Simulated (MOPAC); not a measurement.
# doublet [C3H4F2]−: RM1

We compute a structure relaxation of doublet [C3H4F2]−. Input form: an ASE script.

The results are computed with MOPAC 23.2.5.

6 further runs of the same task are left out: 2 that didn't finish, 4 set aside as unsound or not needed.

### 1 Starting point

[C3H4F2]−: 9 atoms, total charge -1, spin state doublet. As SMILES of the parent species, `F[C@@H]1C[C@H]1F`. The coordinates come from a GFN2-xTB relaxation. That shape belongs to the parent species and isn't relaxed for this state. The run starts from this shape.

Bond lengths: F1–C2 1.361 Å, C2–C3 1.499 Å, C2–C4 1.493 Å, C3–C4 1.498 Å, C4–F5 1.360 Å, C2–H6 1.082 Å, C3–H7 1.078 Å, C3–H8 1.078 Å, C4–H9 1.082 Å. Some angles: F1–C2–C3 118.3°, F1–C2–C4 117.6°, C3–C2–C4 60.1°, C2–C3–C4 59.8°, C2–C4–C3 60.1°, C2–C4–F5 117.7°, C3–C4–F5 118.3°, F1–C2–H6 110.9°, C3–C2–H6 121.0°, C4–C2–H6 120.7°.

### 2 A geometry optimisation at RM1

File mopac_ase.py:

```python
from ase.calculators.mopac import MOPAC
from ase.optimize import BFGS
from ase import Atoms

mol = Atoms(
    ['F', 'C', 'C', 'C', 'F', 'H', 'H', 'H', 'H'],
    positions=[
        [-0.332250, -1.328030, -1.395260],
        [-0.048330, -0.119140, -0.839440],
        [0.797220, -0.086530, 0.397780],
        [-0.671700, 0.198080, 0.479900],
        [-1.069820, 1.480150, 0.698190],
        [0.049100, 0.643150, -1.601750],
        [1.142820, -1.024050, 0.803120],
        [1.482250, 0.739030, 0.507490],
        [-1.349280, -0.502660, 0.949970],
    ],
)
calc = MOPAC(label="job", method="RM1", task="1SCF GRADIENTS RHF OPEN(1,1) AUX(PRECISION=6) THREADS=1 DOUBLET", charge=-1)
mol.calc = calc
opt = BFGS(mol, trajectory="opt.traj")
done = opt.run(fmax=0.05, steps=80)
print("converged:", done)
epot = mol.get_potential_energy()
print("energy / eV: %.6f" % epot)
print("dipole (e A):", mol.get_dipole_moment().round(4))
print("final positions (A):")
for atom in mol:
    print(f"{atom.symbol:2s} {atom.x:11.6f} {atom.y:11.6f} {atom.z:11.6f}")
```

Run with:

```
$ export ASE_MOPAC_COMMAND="mopac PREFIX.mop > /dev/null 2>&1"
$ python mopac_ase.py
```

What it wrote:

```text
Step          Energy          fmax
BFGS:    0        -0.948175        4.469968
BFGS:    1        -1.073011        2.665893
BFGS:    2        -1.203940        1.207136
BFGS:    3        -1.241696        1.013157
BFGS:    4        -1.282221        1.177560
BFGS:    5        -1.473095        1.492856
BFGS:    6        -1.980894        1.690905
BFGS:    7        -2.174289        2.217132
BFGS:    8        -2.287294        0.719931
BFGS:    9        -2.332804        0.596241
BFGS:   10        -2.391948        0.546025
BFGS:   11        -2.414167        0.343716
BFGS:   12        -2.419073        0.137869
BFGS:   13        -2.419880        0.081918
BFGS:   14        -2.420193        0.054820
BFGS:   15        -2.420828        0.077464
BFGS:   16        -2.421583        0.057802
BFGS:   17        -2.421906        0.052649
BFGS:   18        -2.422310        0.061861
BFGS:   19        -2.423060        0.096614
BFGS:   20        -2.424381        0.149978
BFGS:   21        -2.425869        0.140170
BFGS:   22        -2.426792        0.061597
BFGS:   23        -2.427134        0.052591
BFGS:   24        -2.427384        0.047512
converged: True
energy / eV: -2.427384
dipole (e A): [-0.0964  0.0102 -0.0496]
final positions (A):
F    -0.197506   -1.407497   -1.495453
C     0.298987   -0.229887   -1.111957
C     0.635354   -0.069210    0.317101
C    -0.665068    0.269398    0.930047
F    -1.056497    1.544172    0.869668
H    -0.008678    0.607808   -1.726407
H     1.069742   -0.989367    0.761786
H     1.400624    0.720633    0.470743
H    -1.476942   -0.446052    0.984474
```

The calculator wrote job.mop:

```
RM1 1SCF GRADIENTS RHF OPEN(1,1) AUX(PRECISION=6) THREADS=1 DOUBLET DISP RELSCF=0.0001 CHARGE=-1 
Title: ASE calculation

 F  -0.19750646159097768 1 -1.4074966029733182 1 -1.495453277605157 1
 C  0.29898732706243 1 -0.22988713653954948 1 -1.1119568339778585 1
 C  0.63535358651028 1 -0.06920995257901313 1 0.3171008127465246 1
 C  -0.6650684017343242 1 0.2693978295452941 1 0.9300469610366705 1
 F  -1.056497130942276 1 1.5441720490801414 1 0.8696675278527574 1
 H  -0.008677778541312617 1 0.607807892881684 1 -1.7264073239559896 1
 H  1.0697424196950247 1 -0.9893672191311705 1 0.7617863443998405 1
 H  1.4006241353927111 1 0.7206327214877721 1 0.47074261459505684 1
 H  -1.4769415422931098 1 -0.4460524255484326 1 0.9844735876325253 1
```

It took 1.8 s on 1 thread of Intel Xeon Platinum 8375C at 2.90GHz (Ice Lake), shared host.

The path in brief:

```csv
step,energy from the first frame kept (eV),largest force (eV/Å)
0,0.0000,4.4700
1,-0.1248,2.6659
2,-0.2558,1.2071
3,-0.2935,1.0132
4,-0.3340,1.1776
5,-0.5249,1.4929
6,-1.0327,1.6909
7,-1.2261,2.2171
8,-1.3391,0.7199
9,-1.3846,0.5962
10,-1.4438,0.5460
11,-1.4660,0.3437
12,-1.4709,0.1379
13,-1.4717,0.0819
14,-1.4720,0.0548
15,-1.4727,0.0775
16,-1.4734,0.0578
17,-1.4737,0.0526
18,-1.4741,0.0619
19,-1.4749,0.0966
20,-1.4762,0.1500
21,-1.4777,0.1402
22,-1.4786,0.0616
23,-1.4790,0.0526
24,-1.4792,0.0475
```

After the run. Bond lengths: F1–C2 1.334 Å, C2–C3 1.477 Å, C3–C4 1.477 Å, C4–F5 1.335 Å, C2–H6 1.083 Å, C3–H7 1.110 Å, C3–H8 1.110 Å, C4–H9 1.083 Å. Some angles: F1–C2–C3 117.3°, C2–C3–C4 103.1°, C3–C4–F5 117.3°, F1–C2–H6 114.4°, C3–C2–H6 122.0°, C2–C3–H7 112.7°, C2–C3–H8 111.6°, C4–C3–H7 111.6°, C4–C3–H8 112.7°, C3–C4–H9 122.0°.

### 3 Outcome

Level: RM1.

| quantity | value |
| --- | --- |
| total energy at the end | -51.66847 Eh |
| heat of formation | -56.0 kcal/mol |

In words: At the final geometry: Bond lengths: F1–C2 1.334 Å, C2–C3 1.477 Å, C3–C4 1.477 Å, C4–F5 1.335 Å, C2–H6 1.083 Å, C3–H7 1.110 Å, C3–H8 1.110 Å, C4–H9 1.083 Å. Some angles: F1–C2–C3 117.3°, C2–C3–C4 103.1°, C3–C4–F5 117.3°, F1–C2–H6 114.4°, C3–C2–H6 122.0°, C2–C3–H7 112.7°, C2–C3–H8 111.6°, C4–C3–H7 111.6°, C4–C3–H8 112.7°, C3–C4–H9 122.0°. The optimisation took 24 steps and changed the energy by -1.479 eV. Bonds broke or formed on the way.
